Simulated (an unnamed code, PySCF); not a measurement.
Species: C4H5 (charge 0, doublet). It need not be the lowest isomer of its formula. SMILES: [CH]1C=CC1
Geometry from a B3LYP-D3(BJ)/def2-TZVP (unnamed code) optimisation:
```
C
H 1 1.0930
H 1 1.0930 2 108.95
C 1 1.5309 2 115.73 3 132.45
H 4 1.0791 1 133.51 2 -64.61
C 4 1.3938 5 135.05 1 -180.00
H 6 1.0818 4 133.11 5 0.00
C 6 1.3938 7 133.11 4 180.00
H 8 1.0791 6 135.05 7 0.00
```
Charge 0, spin multiplicity 2.

Wanted: atomisation energy (electronic, to ground-state atoms), in kJ/mol. Cores are frozen in the correlated levels unless marked. Open shells are spin-unrestricted. No spin-orbit coupling. No relativistic terms. The coupled-cluster limit lacks core correlation, which all-electron functionals hold. CBS marks a two-point X^-3 extrapolation of the correlation energy; Hartree-Fock from the larger set. [CCSD(T)-MP2]/basis is that difference in the basis named.

```
level                                                     program  atomisation energy (kJ/mol)
-------------------------------------------------  --------------  ---------------------------
HF/STO-3G                                                 unnamed                       3418.3
HF/6-31G                                                  unnamed                       2686.7
HF/cc-pVDZ                                                unnamed                       2782.5
SVWN5/def2-TZVPD                                          unnamed                       4350.6
PBE-D3(BJ)/def2-TZVPD                             unnamed + dftd3                       3908.5
BLYP-D3(BJ)/def2-TZVPD                            unnamed + dftd3                       3775.0
BHLYP-D3(BJ)/def2-TZVPD                           unnamed + dftd3                       3679.2
BHLYP-D4/def2-TZVPD                               unnamed + dftd4                       3675.4
TPSSh-D3(BJ)/def2-TZVPD                             PySCF + dftd3                       3815.9
r2SCAN0-D4/def2-TZVPD                             unnamed + dftd4                       3764.0
CAM-B3LYP-D4/def2-TZVPD                           unnamed + dftd4                       3793.5
LC-wPBE-D4/def2-TZVPD                             unnamed + dftd4                       3820.2
LC-wPBE/def2-TZVPD                                        unnamed                       3804.5
wB97X-V/def2-TZVPD                                        unnamed                       3779.5
B2GP-PLYP-D4/def2-TZVPD                           unnamed + dftd4                       3729.6
B2PLYP-D3(BJ)/def2-TZVPD                          unnamed + dftd3                       3745.4
PBE-QIDH/def2-TZVPD                                       unnamed                       3779.4
MP2/STO-3G                                                unnamed                       3777.0
RI-MP2/cc-pVQZ                                            unnamed                       3768.6
CCSD(T)/cc-pVDZ                                           unnamed                       3493.0
RI-MP2/CBS(cc-pVTZ,cc-pVQZ)+[CCSD(T)-MP2]/cc-pVTZ         unnamed                       3764.3
```

The UHF reference is spin-contaminated (<S^2> 0.21 over the pure value in the largest basis).
